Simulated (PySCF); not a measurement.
Consider 1,2-dimethoxyethane, `COCCOC` (C4H10O2). Atom numbers as in the mapped SMILES `[CH3:1][O:2][CH2:3][CH2:4][O:5][CH3:6]`.

Level of theory: PBE0-D3(BJ)/def2-TZVP single points in PySCF, grid level 2; every species was optimised with PBE0-D3(BJ)/def2-SVP. Zero-point and thermal terms (298.15 K, 1 bar) come from unscaled GFN2-xTB harmonic frequencies, with soft modes damped to free rotors in the entropy. These were taken at the GFN2-xTB minima.

Q: Rank these bonds by dissociation enthalpy, weakest first.
A. C3–C4
B. C3–H
C. C1–H

A: A (324 kJ/mol), B (370 kJ/mol), C (386 kJ/mol).

Not ranked, since the method can't order them against a listed neighbour: O2–C3 (328 kJ/mol), C1–O2 (332 kJ/mol).

Q: For C1–H, what are ΔE (electronic) and ΔG(298 K) of the homolysis?

A: ΔE = 416 and ΔG = 349 kJ/mol, beside ΔH = 386 kJ/mol. The radicals are `[CH2]OCCOC` and H•.

Caveats: the order of C3–C4 and O2–C3, of O2–C3 and C1–O2 is undecided: the gaps lie inside the method's error (some 10 kJ/mol, one structure a species).

The PySCF run behind this (16 atoms in its input) took 11 min of wall time on one thread of Arm Neoverse N1, with a peak memory of 0.63 GiB. The host was shared with other jobs.
